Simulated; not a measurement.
Reaction: C2H5O+ (SMILES C1C[OH+]1) → C2H5O+ (SMILES [OH+]=CC)
Each species at its own B3LYP-D3(BJ)/def2-TZVP minimum, one conformer.

Total energies in hartree. UHF or UKS for unpaired electrons; spin-orbit terms are left out. Correlated methods leave the cores frozen. No relativity.

```tsv
species	HF/cc-pVTZ	CCSD(T)/cc-pVTZ	HF/cc-pVQZ	CCSD(T)/cc-pVQZ	CCSD(T)/cc-pVDZ	CCSDT(Q)/cc-pVDZ
1: C2H5O+ (SMILES C1[OH+]C1)	-153.24103	-153.85167	-153.25157	-153.89657	-153.69212	-153.69396
2: C2H5O+ (SMILES C(=[OH+])C)	-153.29091	-153.89325	-153.30182	-153.93851	-153.73775	-153.73955
```

Problem. Work out the isomerisation energy (enthalpy at 298 K, B3LYP-D3(BJ) rigid-rotor harmonic-oscillator terms) in kcal/mol: take Hartree-Fock from cc-pVQZ, extrapolate the CCSD(T) correlation energy as X^-3 (X = 3, 4), and add CCSDT(Q) - CCSD(T) in cc-pVDZ. The further terms named in the bracket sum to -0.00131 hartree. 1 hartree = 627.51 kcal/mol.

Solution. 
Species 1: correlation (64·(-0.64500) - 27·(-0.61064))/37 = -0.67007; step -0.00184; E1 = -153.25157 + (-0.67007) + (-0.00184) = -153.92348
Species 2: correlation (64·(-0.63669) - 27·(-0.60234))/37 = -0.66176; step -0.00180; E2 = -153.30182 + (-0.66176) + (-0.00180) = -153.96538
-1·E1 +1·E2 -0.00131 = -0.04321 hartree = -27.1 kcal/mol.
